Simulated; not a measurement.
# Molecular dynamics of CH₅B

Input:

```yaml
crystal:
  periodic: [false, false, false]
  atoms:
    - { symbol: B, position_ang: [0.223834, -0.057097, -0.544176] }
    - { symbol: C, position_ang: [0.949455, -0.039243, 1.443874] }
    - { symbol: H, position_ang: [0.129932, -0.583712, 1.929714] }
    - { symbol: H, position_ang: [1.925667, -0.435998, 1.761124] }
    - { symbol: H, position_ang: [0.891167, 1.041206, 1.627784] }
    - { symbol: H, position_ang: [1.242076, -0.406329, 0.179975] }
    - { symbol: H, position_ang: [-0.763631, 0.481174, -0.102994] }
basis:
  gaussian: { orbitals: def2-SVP }
hamiltonian:
  xc: b3lyp
md:
  timestep: 0.5
  n_steps: 200
  ensemble: nve
  temperature: 100.0
  initial_velocities: maxwell_boltzmann
  seed: 8965
```

Launched with:

```bash
$ dft run input.yaml --threads 1 --pin off --max-ram 2048MiB --backend cpu --events-out ev --progress --plain --runs-dir out
```

It starts at the highest image of a converged band. Of that band: Neighbouring images differ by up to 2.2 eV, so the band resolves the path poorly. A vibrational analysis at the climbing image gives one clearly imaginary mode, 973i cm⁻¹: a first-order saddle point.

Output, in part (one step line in 4, the closing report, with atoms numbered from 0):

```
md step     0: t =     0.00 fs  T =   100.0 K  F+E_penalty+E_count = -1788.94144971 eV  E_kin = 0.064630 eV  conserved = -1788.87681971 eV  (23 SCF iters)
md step     4: t =     2.00 fs  T =    80.3 K  F+E_penalty+E_count = -1788.92853502 eV  E_kin = 0.051901 eV  conserved = -1788.87663452 eV  (21 SCF iters)
md step     8: t =     4.00 fs  T =    67.2 K  F+E_penalty+E_count = -1788.92009348 eV  E_kin = 0.043443 eV  conserved = -1788.87665052 eV  (20 SCF iters)
md step    12: t =     6.00 fs  T =    63.1 K  F+E_penalty+E_count = -1788.91743963 eV  E_kin = 0.040755 eV  conserved = -1788.87668420 eV  (21 SCF iters)
md step    16: t =     8.00 fs  T =    64.3 K  F+E_penalty+E_count = -1788.91805935 eV  E_kin = 0.041566 eV  conserved = -1788.87649300 eV  (22 SCF iters)
md step    20: t =    10.00 fs  T =   126.7 K  F+E_penalty+E_count = -1788.95836560 eV  E_kin = 0.081861 eV  conserved = -1788.87650467 eV  (22 SCF iters)
md step    24: t =    12.00 fs  T =   266.9 K  F+E_penalty+E_count = -1789.04872017 eV  E_kin = 0.172478 eV  conserved = -1788.87624254 eV  (23 SCF iters)
md step    28: t =    14.00 fs  T =   585.9 K  F+E_penalty+E_count = -1789.25444751 eV  E_kin = 0.378682 eV  conserved = -1788.87576599 eV  (23 SCF iters)
md step    32: t =    16.00 fs  T =  1274.8 K  F+E_penalty+E_count = -1789.69923900 eV  E_kin = 0.823933 eV  conserved = -1788.87530577 eV  (26 SCF iters)
md step    36: t =    18.00 fs  T =  2534.9 K  F+E_penalty+E_count = -1790.51421788 eV  E_kin = 1.638318 eV  conserved = -1788.87590008 eV  (23 SCF iters)
md step    40: t =    20.00 fs  T =  4206.7 K  F+E_penalty+E_count = -1791.59891394 eV  E_kin = 2.718765 eV  conserved = -1788.88014916 eV  (21 SCF iters)
md step    44: t =    22.00 fs  T =  5217.4 K  F+E_penalty+E_count = -1792.25489133 eV  E_kin = 3.372031 eV  conserved = -1788.88286082 eV  (21 SCF iters)
md step    48: t =    24.00 fs  T =  4886.7 K  F+E_penalty+E_count = -1792.03981922 eV  E_kin = 3.158301 eV  conserved = -1788.88151818 eV  (21 SCF iters)
md step    52: t =    26.00 fs  T =  3650.1 K  F+E_penalty+E_count = -1791.23911750 eV  E_kin = 2.359083 eV  conserved = -1788.88003453 eV  (21 SCF iters)
md step    56: t =    28.00 fs  T =  2149.0 K  F+E_penalty+E_count = -1790.26702260 eV  E_kin = 1.388873 eV  conserved = -1788.87814949 eV  (22 SCF iters)
md step    60: t =    30.00 fs  T =  1210.8 K  F+E_penalty+E_count = -1789.65812374 eV  E_kin = 0.782543 eV  conserved = -1788.87558067 eV  (23 SCF iters)
md step    64: t =    32.00 fs  T =  2025.7 K  F+E_penalty+E_count = -1790.18425037 eV  E_kin = 1.309201 eV  conserved = -1788.87504890 eV  (23 SCF iters)
md step    68: t =    34.00 fs  T =  4187.0 K  F+E_penalty+E_count = -1791.59330791 eV  E_kin = 2.706040 eV  conserved = -1788.88726811 eV  (22 SCF iters)
md step    72: t =    36.00 fs  T =  5402.5 K  F+E_penalty+E_count = -1792.37971066 eV  E_kin = 3.491626 eV  conserved = -1788.88808485 eV  (21 SCF iters)
md step    76: t =    38.00 fs  T =  4665.4 K  F+E_penalty+E_count = -1791.89836238 eV  E_kin = 3.015228 eV  conserved = -1788.88313428 eV  (21 SCF iters)
md step    80: t =    40.00 fs  T =  2496.4 K  F+E_penalty+E_count = -1790.48910445 eV  E_kin = 1.613436 eV  conserved = -1788.87566801 eV  (23 SCF iters)
md step    84: t =    42.00 fs  T =  1360.5 K  F+E_penalty+E_count = -1789.75420965 eV  E_kin = 0.879286 eV  conserved = -1788.87492387 eV  (23 SCF iters)
md step    88: t =    44.00 fs  T =  1604.1 K  F+E_penalty+E_count = -1789.91465397 eV  E_kin = 1.036749 eV  conserved = -1788.87790482 eV  (23 SCF iters)
md step    92: t =    46.00 fs  T =  2186.0 K  F+E_penalty+E_count = -1790.29470403 eV  E_kin = 1.412829 eV  conserved = -1788.88187511 eV  (24 SCF iters)
md step    96: t =    48.00 fs  T =  3511.0 K  F+E_penalty+E_count = -1791.15714041 eV  E_kin = 2.269191 eV  conserved = -1788.88794895 eV  (22 SCF iters)
md step   100: t =    50.00 fs  T =  3082.8 K  F+E_penalty+E_count = -1790.85957901 eV  E_kin = 1.992383 eV  conserved = -1788.86719556 eV  (22 SCF iters)
md step   104: t =    52.00 fs  T =  5126.7 K  F+E_penalty+E_count = -1792.22061676 eV  E_kin = 3.313391 eV  conserved = -1788.90722533 eV  (22 SCF iters)
md step   108: t =    54.00 fs  T =  3854.3 K  F+E_penalty+E_count = -1791.36940288 eV  E_kin = 2.491019 eV  conserved = -1788.87838408 eV  (21 SCF iters)
md step   112: t =    56.00 fs  T =  2128.0 K  F+E_penalty+E_count = -1790.24942749 eV  E_kin = 1.375316 eV  conserved = -1788.87411108 eV  (23 SCF iters)
md step   116: t =    58.00 fs  T =  2026.6 K  F+E_penalty+E_count = -1790.18674444 eV  E_kin = 1.309791 eV  conserved = -1788.87695309 eV  (24 SCF iters)
md step   120: t =    60.00 fs  T =  2335.1 K  F+E_penalty+E_count = -1790.39740794 eV  E_kin = 1.509161 eV  conserved = -1788.88824732 eV  (23 SCF iters)
md step   124: t =    62.00 fs  T =  1547.0 K  F+E_penalty+E_count = -1789.86501740 eV  E_kin = 0.999812 eV  conserved = -1788.86520580 eV  (23 SCF iters)
md step   128: t =    64.00 fs  T =  4068.7 K  F+E_penalty+E_count = -1791.51695124 eV  E_kin = 2.629633 eV  conserved = -1788.88731840 eV  (22 SCF iters)
md step   132: t =    66.00 fs  T =  4704.4 K  F+E_penalty+E_count = -1791.94061649 eV  E_kin = 3.040454 eV  conserved = -1788.90016249 eV  (22 SCF iters)
md step   136: t =    68.00 fs  T =  2365.7 K  F+E_penalty+E_count = -1790.38704419 eV  E_kin = 1.528973 eV  conserved = -1788.85807137 eV  (21 SCF iters)
md step   140: t =    70.00 fs  T =  4011.6 K  F+E_penalty+E_count = -1791.48357515 eV  E_kin = 2.592684 eV  conserved = -1788.89089078 eV  (22 SCF iters)
md step   144: t =    72.00 fs  T =  3170.3 K  F+E_penalty+E_count = -1790.92552660 eV  E_kin = 2.048979 eV  conserved = -1788.87654733 eV  (23 SCF iters)
md step   148: t =    74.00 fs  T =  2563.6 K  F+E_penalty+E_count = -1790.54181314 eV  E_kin = 1.656855 eV  conserved = -1788.88495796 eV  (24 SCF iters)
md step   152: t =    76.00 fs  T =   800.0 K  F+E_penalty+E_count = -1789.38659218 eV  E_kin = 0.517046 eV  conserved = -1788.86954615 eV  (23 SCF iters)
md step   156: t =    78.00 fs  T =  2035.0 K  F+E_penalty+E_count = -1790.20178273 eV  E_kin = 1.315200 eV  conserved = -1788.88658224 eV  (23 SCF iters)
md step   160: t =    80.00 fs  T =  3369.7 K  F+E_penalty+E_count = -1791.05598345 eV  E_kin = 2.177831 eV  conserved = -1788.87815245 eV  (23 SCF iters)
md step   164: t =    82.00 fs  T =  4498.4 K  F+E_penalty+E_count = -1791.79189506 eV  E_kin = 2.907341 eV  conserved = -1788.88455365 eV  (21 SCF iters)
md step   168: t =    84.00 fs  T =  3906.5 K  F+E_penalty+E_count = -1791.40184635 eV  E_kin = 2.524795 eV  conserved = -1788.87705099 eV  (22 SCF iters)
md step   172: t =    86.00 fs  T =  4570.7 K  F+E_penalty+E_count = -1791.84626600 eV  E_kin = 2.954058 eV  conserved = -1788.89220829 eV  (22 SCF iters)
md step   176: t =    88.00 fs  T =  4268.5 K  F+E_penalty+E_count = -1791.64357467 eV  E_kin = 2.758747 eV  conserved = -1788.88482772 eV  (22 SCF iters)
md step   180: t =    90.00 fs  T =  1708.6 K  F+E_penalty+E_count = -1789.97989202 eV  E_kin = 1.104271 eV  conserved = -1788.87562067 eV  (22 SCF iters)
md step   184: t =    92.00 fs  T =  1373.0 K  F+E_penalty+E_count = -1789.77060709 eV  E_kin = 0.887373 eV  conserved = -1788.88323406 eV  (22 SCF iters)
md step   188: t =    94.00 fs  T =  1987.0 K  F+E_penalty+E_count = -1790.16346153 eV  E_kin = 1.284230 eV  conserved = -1788.87923186 eV  (21 SCF iters)
md step   192: t =    96.00 fs  T =  2379.6 K  F+E_penalty+E_count = -1790.41303495 eV  E_kin = 1.537951 eV  conserved = -1788.87508407 eV  (24 SCF iters)
md step   196: t =    98.00 fs  T =  3777.5 K  F+E_penalty+E_count = -1791.32701793 eV  E_kin = 2.441387 eV  conserved = -1788.88563071 eV  (23 SCF iters)
md step   200: t =   100.00 fs  T =  3440.6 K  F+E_penalty+E_count = -1791.09709244 eV  E_kin = 2.223668 eV  conserved = -1788.87342463 eV  (22 SCF iters)
Total energy: -1791.09729381 eV, -65.8216114981 hartree
Atom 0 at     0.447354    -0.053475    -0.303720 Å, force    -7.536174    -4.127681     9.305228 eV/Å
Atom 1 at     0.819960    -0.039123     1.361934 Å, force    -0.043374     0.773401    -2.216497 eV/Å
Atom 2 at    -0.156523    -0.014016     1.900050 Å, force     0.634015     0.036459    -0.092048 eV/Å
Atom 3 at     1.475160    -0.805020     1.824222 Å, force    -0.165266    -0.035697    -0.380176 eV/Å
Atom 4 at     1.383147     0.932060     1.470952 Å, force    -0.421123    -0.482834     0.283217 eV/Å
Atom 5 at     0.932105     0.380520    -1.065809 Å, force     4.086546     3.107856    -6.277835 eV/Å
Atom 6 at    -1.062731    -0.437476    -0.336150 Å, force     3.445376     0.728496    -0.621889 eV/Å
Dipole moment:     0.213145     0.032242     0.058126 e Å
```

The run went to its last step. Fragments with unpaired electrons part while the orbitals are held closed-shell, so from then on the energies and the motion are artefacts of the method.

Between its relaxed ends the band would form C2–H6 and break B1–C2, B1–H6. These pairs go: C2–H6 1.35 → 2.47 Å, B1–C2 2.12 → 1.71 Å, B1–H6 1.30 → 1.00 Å. In the last frame they stand as before the step (other bonds may differ from the relaxed reactants and products). These pairs come and go: their bonding changes 11 times, last at 98 of 100 fs, so the outcome isn't settled. Also parted: B1–H7 1.21 → 1.56 Å. It ends as CH4B + H. Pairs count as bonded within 1.25 times the sum of covalent radii (0.12 Å more for H–H).

Last frame:

```xyz
7
Properties=species:S:1:pos:R:3
B 0.447 -0.053 -0.304
C 0.820 -0.039 1.362
H -0.157 -0.014 1.900
H 1.475 -0.805 1.824
H 1.383 0.932 1.471
H 0.932 0.381 -1.066
H -1.063 -0.438 -0.336
```

Time of the run: 3.3 min on 1 thread of Arm Neoverse V1, with other jobs on the host, peak memory 0.091 GiB.
